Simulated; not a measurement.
Reactions of `OC1=COC1`.

Isolated molecules relaxed with PBE0-D4/def2-TZVP; ΔE leaves out vibrations. CBS: MP2 limit from def2 TZ/QZ plus the TZ coupled-cluster correction, frozen cores. This one scheme is used for every species, atoms too. Functionals use def2-TZVPP. Open shells (•) are unrestricted, without spin–orbit coupling. Spin–orbit coupling would lower the free atoms: a little for C, O. One conformer a species, not always the lowest.

```tsv
reaction	MP2/CBS(def2) (eV)	ωB97X-V (eV)	CCSD(T)/def2-SVP (eV)	B2PLYP (eV)	CCSD(T)/CBS(def2) (eV)
`OC1=COC1` → `O=C/C=C\O`	-1.89	-1.85	-2.02	-2.04	-1.86
`OC1=COC1` → `O=CC1CO1`	-0.69	-0.76	-0.83	-0.76	-0.67
`OC1=COC1` + NH₃ → `NC1=COC1` + H₂O	-0.32	-0.22	-0.22	-0.23	-0.27
`OC1=COC1` → `O=C1CCO1`	-1.97	-2.06	-2.11	-2.03	-1.93
`OC1=COC1` → 3 C• + 4 H• + 2 O•	40.05	38.91	36.81	38.44	38.81
`OC1=COC1` + H–F → `FC1=COC1` + H₂O	0.21	0.11	0.16	0.13	0.16
```

Largest T1 diagnostic: 0.018, for `O=C/C=C\O`.

Wall-clock times of runs on species here: PBE0-D4/def2-TZVP vibrational analysis (9 runs), 0.8 s to 2.3 min each. They ran on 2 to 4 threads of various AMD EPYC and Arm Neoverse processors (where recorded). Some shared hosts; development build.
